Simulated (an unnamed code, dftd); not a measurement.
Reaction: CH4N (SMILES N[CH2], doublet) → CH4N (SMILES [NH]C, doublet)
Each species at its own B3LYP-D3(BJ)/def2-TZVP minimum (unnamed code).

Property: isomerisation energy (enthalpy at 298 K, B3LYP-D3(BJ) rigid-rotor harmonic-oscillator terms), in kJ/mol. UHF or UKS for unpaired electrons; spin-orbit terms are left out. Cores are frozen in correlated methods. Rows without X2C or -DK are non-relativistic. CBS(X,Y): correlation extrapolated as X^-3, Hartree-Fock from the larger set (Q,5: extrapolated as (X+1)exp(-9√X)). A bracket is a step between two methods taken in the basis named. The functionals are non-relativistic, so their misses hold any scalar relativity. Double hybrids freeze cores in their MP2 part. '+ core + X2C': CCSD(T) terms for core correlation (cc-pwCVTZ) and scalar relativity (cc-pVTZ-DK).

| level | program | isomerisation energy (kJ/mol) |
|---|---|---|
| HF/cc-pVQZ | unnamed code | -3.0 |
| r2SCAN-D3(BJ)/def2-TZVPD | unnamed code + dftd3 | 25.2 |
| B3LYP/def2-TZVPD | unnamed code | … |
| PBE0/def2-TZVPD | unnamed code | 27.8 |
| r2SCANh-D4/def2-TZVPD | unnamed code + dftd4 | 24.5 |
| r2SCANh/def2-TZVPD | unnamed code | 24.5 |
| CAM-B3LYP-D3(BJ)/def2-TZVPD | unnamed code + dftd3 | 29.1 |
| CAM-B3LYP/def2-TZVPD | unnamed code | 29.0 |
| B2PLYP-D4/def2-TZVPD | unnamed code + dftd4 | 28.0 |
| MP2/aug-cc-pVTZ | unnamed code | … |
| CCSD/cc-pVDZ | unnamed code | 10.3 |
| CCSDT(Q)/aug-cc-pVDZ | unnamed code | … |
| CCSDT(Q)/cc-pVDZ | unnamed code | … |
| CCSDT(Q)/cc-pVTZ | unnamed code | … |
| CCSD(T)/CBS(cc-pVQZ,cc-pV5Z) + [CCSDT(Q) - CCSD(T)]/cc-pVDZ + core + X2C | unnamed code | 28.6 |
| CCSD(T)/CBS(cc-pVQZ,cc-pV5Z) + [CCSDT(Q) - CCSD(T)]/cc-pVTZ + core + X2C | unnamed code | 28.3 |

Question: What belongs in the gaps?

Answer: 
- B3LYP/def2-TZVPD, isomerisation energy (kJ/mol): 26.6
- MP2/aug-cc-pVTZ, isomerisation energy (kJ/mol): 37.6
- CCSDT(Q)/aug-cc-pVDZ, isomerisation energy (kJ/mol): 18.4
- CCSDT(Q)/cc-pVDZ, isomerisation energy (kJ/mol): 11.4
- CCSDT(Q)/cc-pVTZ, isomerisation energy (kJ/mol): 21.8
